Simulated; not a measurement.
Born–Oppenheimer molecular dynamics of BH3O (5 atoms, charge 0, multiplicity 1). It starts at the highest image of a converged band. Of that band: The profile has 2 maxima (images 1, 5) with wells between them (image 2): this band takes more than one step, which may be the mechanism or a detour left from its start path. Neighbouring images differ by up to 2.4 eV, so the band resolves the path poorly. A vibrational analysis at the climbing image gives one clearly imaginary mode, 1037i cm⁻¹: a first-order saddle point.

The calculation used an electronic-structure code, RKS PBE-D4/def2-TZVP.

```yaml
ensemble: NVE (velocity Verlet)
time_step: 0.5 fs
steps_asked: 200
starting_velocities_drawn_for: 100 K
seed: 10709
```

Frames 2.5 fs apart, positions in Å, forces in eV/Å.

Velocities at 0 fs (Å/ps):

```
B 2.33 0.44 -0.42
H 6.27 -0.31 -15.33
O -2.73 0.21 0.82
H 12.42 -4.60 -2.44
H -0.37 -3.15 9.21
```

```xyz
5
Properties=species:S:1:pos:R:3:forces:R:3 time_fs=0 energy_less_start_eV=0.000 T=100
B -0.271 0.140 0.208 0.00 0.00 0.00
H 0.864 -0.352 1.300 0.00 0.00 0.00
O 1.278 -0.074 0.375 0.00 0.00 0.00
H 1.843 -0.692 -0.175 0.00 0.00 0.00
H -0.527 0.026 -0.981 0.00 0.00 0.00
5
Properties=species:S:1:pos:R:3:forces:R:3 time_fs=2.5 energy_less_start_eV=0.024 T=40
B -0.265 0.142 0.207 -0.15 0.12 0.14
H 0.880 -0.356 1.271 -0.02 -0.26 0.82
O 1.271 -0.073 0.377 0.58 -0.22 -0.94
H 1.870 -0.699 -0.177 -0.36 0.39 0.32
H -0.529 0.018 -0.961 -0.06 -0.02 -0.35
5
Properties=species:S:1:pos:R:3:forces:R:3 time_fs=5 energy_less_start_eV=0.010 T=75
B -0.260 0.143 0.207 -0.26 0.08 0.13
H 0.895 -0.372 1.284 0.08 -0.04 0.39
O 1.267 -0.074 0.375 0.39 -0.22 -0.25
H 1.878 -0.685 -0.162 -0.19 0.19 0.04
H -0.533 0.008 -0.961 -0.02 -0.01 -0.31
5
Properties=species:S:1:pos:R:3:forces:R:3 time_fs=7.5 energy_less_start_eV=0.017 T=56
B -0.257 0.146 0.207 -0.38 -0.05 -0.11
H 0.915 -0.391 1.318 0.16 0.34 -0.52
O 1.264 -0.075 0.372 -0.12 -0.07 1.04
H 1.876 -0.661 -0.146 0.26 -0.26 -0.47
H -0.539 -0.002 -0.978 0.08 0.04 0.05
5
Properties=species:S:1:pos:R:3:forces:R:3 time_fs=10 energy_less_start_eV=0.014 T=64
B -0.256 0.148 0.207 -0.48 -0.06 -0.38
H 0.944 -0.391 1.325 0.24 0.35 -0.62
O 1.260 -0.077 0.374 -0.08 -0.18 1.04
H 1.887 -0.650 -0.155 0.17 -0.18 -0.35
H -0.539 -0.009 -0.992 0.16 0.07 0.30
5
Properties=species:S:1:pos:R:3:forces:R:3 time_fs=12.5 energy_less_start_eV=-0.010 T=125
B -0.257 0.149 0.205 -0.49 0.05 -0.40
H 0.988 -0.372 1.300 0.29 -0.11 0.37
O 1.257 -0.079 0.378 0.31 -0.21 -0.39
H 1.906 -0.648 -0.182 -0.25 0.19 0.23
H -0.531 -0.013 -0.989 0.14 0.07 0.20
5
Properties=species:S:1:pos:R:3:forces:R:3 time_fs=15 energy_less_start_eV=-0.020 T=153
B -0.261 0.151 0.201 -0.36 0.12 -0.01
H 1.048 -0.359 1.297 0.32 -0.35 0.96
O 1.254 -0.082 0.382 0.27 -0.02 -1.18
H 1.912 -0.637 -0.198 -0.29 0.23 0.42
H -0.515 -0.012 -0.976 0.06 0.03 -0.20
5
Properties=species:S:1:pos:R:3:forces:R:3 time_fs=17.5 energy_less_start_eV=-0.067 T=272
B -0.267 0.154 0.196 -0.29 0.11 0.38
H 1.128 -0.363 1.339 0.38 0.14 -0.50
O 1.253 -0.085 0.381 -0.21 -0.16 0.53
H 1.903 -0.613 -0.191 0.08 -0.08 0.05
H -0.495 -0.009 -0.975 0.04 -0.01 -0.46
5
Properties=species:S:1:pos:R:3:forces:R:3 time_fs=20 energy_less_start_eV=-0.094 T=344
B -0.275 0.157 0.194 -0.37 0.07 0.19
H 1.230 -0.361 1.356 0.21 0.37 -1.11
O 1.250 -0.089 0.383 -0.38 -0.15 1.45
H 1.899 -0.594 -0.181 0.41 -0.31 -0.33
H -0.473 -0.007 -0.999 0.12 0.02 -0.20
5
Properties=species:S:1:pos:R:3:forces:R:3 time_fs=22.5 energy_less_start_eV=-0.145 T=473
B -0.284 0.161 0.192 -0.28 -0.01 -0.23
H 1.344 -0.339 1.318 0.11 0.04 0.48
O 1.247 -0.093 0.389 -0.06 -0.15 -0.42
H 1.915 -0.590 -0.188 0.04 0.03 -0.10
H -0.443 -0.004 -1.033 0.18 0.09 0.27
5
Properties=species:S:1:pos:R:3:forces:R:3 time_fs=25 energy_less_start_eV=-0.136 T=450
B -0.295 0.164 0.190 0.00 -0.06 -0.31
H 1.465 -0.313 1.303 -0.10 0.10 0.77
O 1.243 -0.098 0.394 0.36 -0.50 -1.01
H 1.935 -0.584 -0.201 -0.39 0.37 0.09
H -0.403 0.005 -1.053 0.12 0.09 0.46
5
Properties=species:S:1:pos:R:3:forces:R:3 time_fs=27.5 energy_less_start_eV=-0.111 T=386
B -0.307 0.168 0.185 0.14 -0.03 0.01
H 1.577 -0.279 1.322 -0.88 0.48 -0.90
O 1.240 -0.105 0.395 1.09 -0.79 0.77
H 1.933 -0.557 -0.210 -0.38 0.31 -0.07
H -0.356 0.018 -1.048 0.03 0.03 0.18
```

Of the whole run (100 fs, mean temperature of the second half 238 K): The conserved energy stayed within 0.1 meV per atom of its start (net change 0.009 meV per atom), so the integration is sound. The kinetic energy rose, since the run started high on the potential surface and went downhill. A run of 0.1 ps of so small a system gives no equilibrium averages. The orbitals stay closed-shell, which can raise the energy where a bond breaks towards radicals; this wasn't checked here.

Time of the run: 2.5 min on 1 thread of Intel(R) Xeon(R) Platinum 8488C (Sapphire Rapids) (shared host), peak memory 0.12 GiB.
